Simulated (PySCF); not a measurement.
Isomers of C3H5FS.

All values: CAM-B3LYP/def2-SVPD (PySCF) at PBE0-D3(BJ)/def2-SVP geometries, gas phase, one conformer each. Core orbitals are frozen in the response; Δα² is half the sum of the squared differences of the principal polarisabilities.

**Question.** Rank by vertical ionisation energy (ΔSCF), highest first.
A. `[C@H]1(S[C@@H]1F)C`
B. `[CH3:1][S:2]/[CH:3]=[CH:4]/[F:5]` with C1–S2–C3–C4 180°
C. `[F:1][C@H:2]1[CH2:3][CH2:4][S:5]1` with F1–C2–C3–C4 134°, C2–C3–C4–S5 -15°, C3–C4–S5–C2 12°, F1–C2–S5–C4 -131°
D. `[CH2:1]=[CH:2][S:3][CH2:4][F:5]` with C1–C2–S3–C4 16°, C2–S3–C4–F5 -73°

**Answer.** A (9.39 eV), C (9.23 eV), D (8.94 eV), B (8.33 eV).

**Question.** Rank by polarisability anisotropy Δα, highest first.
A. `[CH2:1]=[CH:2][S:3][CH2:4][F:5]` with C1–C2–S3–C4 16°, C2–S3–C4–F5 -73°
B. `[CH2:1]=[C:2]([F:3])[S:4][CH3:5]` with C1–C2–S4–C5 -142°
C. `[CH3:1][S:2]/[CH:3]=[CH:4]/[F:5]` with C1–S2–C3–C4 180°
D. `[C@H]1(S[C@H]1C)F`
E. `[F:1][C@@H:2]1[CH2:3][C@H:4]1[SH:5]` with C3–C4–S5–H 146°
F. `[F:1][C@H:2]1[CH2:3][CH2:4][S:5]1` with F1–C2–C3–C4 134°, C2–C3–C4–S5 -15°, C3–C4–S5–C2 12°, F1–C2–S5–C4 -131°

**Answer.** C (5.50 Å³), B (4.87 Å³), A (3.66 Å³), E (2.24 Å³), D (2.02 Å³), F (1.69 Å³).

**Question.** Rank by HOMO–LUMO gap, lowest first.
A. `C[C@@H]1S[C@@H]1F`
B. `[F:1][CH:2]1[CH2:3][S:4][CH2:5]1` with F1–C2–C3–S4 -146°, C2–C3–S4–C5 20°, C3–S4–C5–C2 -20°, F1–C2–C5–S4 146°
C. `[F:1][CH2:2][C@H:3]1[CH2:4][S:5]1` with F1–C2–C3–C4 83°
D. `[CH2:1]=[C:2]([F:3])[S:4][CH3:5]` with C1–C2–S4–C5 -142°
E. `[CH3:1][S:2]/[CH:3]=[CH:4]/[F:5]` with C1–S2–C3–C4 180°
F. `[CH3:1][C:2](=[S:3])[CH2:4][F:5]` with C1–C2–C4–F5 -1°

**Answer.** F (6.88 eV), E (8.48 eV), D (8.74 eV), B (8.87 eV), C (9.05 eV), A (9.21 eV).

All values together:

```json
{"SMILES": "C=C(F)SC", "μ (D)": "1.10", "HOMO (eV)": "-7.98", "LUMO (eV)": "0.76", "α (Å³)": "9.03", "Δα (Å³)": "4.87", "ΔSCF removal energy (eV)": "8.88"}
{"SMILES": "F[C@H]1CCS1", "μ (D)": "2.69", "HOMO (eV)": "-8.24", "LUMO (eV)": "0.61", "α (Å³)": "8.20", "Δα (Å³)": "1.69", "ΔSCF removal energy (eV)": "9.23"}
{"SMILES": "CS/C=C/F", "μ (D)": "1.94", "HOMO (eV)": "-7.42", "LUMO (eV)": "1.06", "α (Å³)": "9.03", "Δα (Å³)": "5.50", "ΔSCF removal energy (eV)": "8.33"}
{"SMILES": "C=CSCF", "μ (D)": "1.47", "HOMO (eV)": "-8.03", "LUMO (eV)": "0.79", "α (Å³)": "8.86", "Δα (Å³)": "3.66", "ΔSCF removal energy (eV)": "8.94"}
{"SMILES": "FC[C@H]1CS1", "μ (D)": "0.41", "HOMO (eV)": "-8.31", "LUMO (eV)": "0.74", "α (Å³)": "8.30", "Δα (Å³)": "2.11", "ΔSCF removal energy (eV)": "9.32"}
{"SMILES": "C[C@@H]1S[C@H]1F", "μ (D)": "2.41", "HOMO (eV)": "-8.42", "LUMO (eV)": "0.79", "α (Å³)": "8.40", "Δα (Å³)": "2.02", "ΔSCF removal energy (eV)": "9.40"}
{"SMILES": "FC1CSC1", "μ (D)": "0.41", "HOMO (eV)": "-8.12", "LUMO (eV)": "0.75", "α (Å³)": "8.18", "Δα (Å³)": "1.71", "ΔSCF removal energy (eV)": "9.12"}
{"SMILES": "C[C@@]1(F)CS1", "μ (D)": "2.27", "HOMO (eV)": "-8.33", "LUMO (eV)": "0.69", "α (Å³)": "8.35", "Δα (Å³)": "1.89", "ΔSCF removal energy (eV)": "9.33"}
{"SMILES": "F[C@@H]1C[C@H]1S", "μ (D)": "0.39", "HOMO (eV)": "-8.46", "LUMO (eV)": "0.99", "α (Å³)": "8.31", "Δα (Å³)": "2.24", "ΔSCF removal energy (eV)": "9.49"}
{"SMILES": "CC(=S)CF", "μ (D)": "1.10", "HOMO (eV)": "-8.08", "LUMO (eV)": "-1.21", "α (Å³)": "8.93", "Δα (Å³)": "4.01", "ΔSCF removal energy (eV)": "9.00"}
{"SMILES": "F[C@@H]1C[C@@H]1S", "μ (D)": "2.24", "HOMO (eV)": "-8.37", "LUMO (eV)": "1.04", "α (Å³)": "8.26", "Δα (Å³)": "2.10", "ΔSCF removal energy (eV)": "9.42"}
{"SMILES": "C[C@@H]1S[C@@H]1F", "μ (D)": "2.13", "HOMO (eV)": "-8.41", "LUMO (eV)": "0.81", "α (Å³)": "8.38", "Δα (Å³)": "2.10", "ΔSCF removal energy (eV)": "9.39"}
```

Conformers: `[CH2:1]=[C:2]([F:3])[S:4][CH3:5]` with C1–C2–S4–C5 -142°; `[F:1][C@H:2]1[CH2:3][CH2:4][S:5]1` with F1–C2–C3–C4 134°, C2–C3–C4–S5 -15°, C3–C4–S5–C2 12°, F1–C2–S5–C4 -131°; `[CH3:1][S:2]/[CH:3]=[CH:4]/[F:5]` with C1–S2–C3–C4 180°; `[CH2:1]=[CH:2][S:3][CH2:4][F:5]` with C1–C2–S3–C4 16°, C2–S3–C4–F5 -73°; `[F:1][CH2:2][C@H:3]1[CH2:4][S:5]1` with F1–C2–C3–C4 83°; `[F:1][CH:2]1[CH2:3][S:4][CH2:5]1` with F1–C2–C3–S4 -146°, C2–C3–S4–C5 20°, C3–S4–C5–C2 -20°, F1–C2–C5–S4 146°; `[F:1][C@@H:2]1[CH2:3][C@H:4]1[SH:5]` with C3–C4–S5–H 146°; `[CH3:1][C:2](=[S:3])[CH2:4][F:5]` with C1–C2–C4–F5 -1°; `[F:1][C@@H:2]1[CH2:3][C@@H:4]1[SH:5]` with C3–C4–S5–H -133°.

**Question.** By how much does the ΔSCF value exceed −ε(HOMO) over the species that have both?

**Answer.** By 0.90 to 1.05 eV, 0.97 eV on average, over 12 species.

Run times: 12 timed runs behind this (TDDFT CAM-B3LYP/def2-SVPD; inputs of 10 atoms) took 23 to 57 s of wall time each (median 28 s), on one thread (processor not recorded).
